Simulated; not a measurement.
Pulling on the S1–S2 bond in S2 (multiplicity 3 held). Energies count from the point at 1.904 Å.


Restricted levels (R-, RO-) in cc, def2 and unpolarised 6-31G sets keep to the state of the molecule at rest. U- levels take the lowest unrestricted solution at each point, which mixes spins at long bonds. Active spaces are followed from rest. Levels need not reach the same state.

Correlated levels freeze the cores.

Run with an electronic-structure code.

```tsv
level	energy at R = 7.615 Å (kJ/mol)
U-r2SCAN/cc-pV(T+d)Z	498.1
RO-B3LYP/cc-pV(T+d)Z	730.5
U-B3LYP/cc-pV(T+d)Z	465.2
RO-wB97X-V/cc-pV(T+d)Z	1107.8
U-wB97X-V/cc-pV(T+d)Z	473.7
U-MP2/cc-pV(T+d)Z	482.9
FIC-NEVPT4(SD) on CASSCF(12,8)/cc-pV(T+d)Z	397.9
FIC-MRCISD on CASSCF(12,8)/cc-pV(T+d)Z	[?]
FIC-MRCISD+Q on CASSCF(12,8)/cc-pV(T+d)Z	393.7
```

What belongs in the gaps?


- FIC-MRCISD on CASSCF(12,8)/cc-pV(T+d)Z, energy at R = 7.615 Å (kJ/mol): 385.7

Doubts at one or more of the structures used: a spin-contaminated determinant (U-r2SCAN/cc-pV(T+d)Z, U-B3LYP/cc-pV(T+d)Z, U-wB97X-V/cc-pV(T+d)Z, U-MP2/cc-pV(T+d)Z); a restricted determinant that unrestricted orbitals would lower (RO-B3LYP/cc-pV(T+d)Z, RO-wB97X-V/cc-pV(T+d)Z).
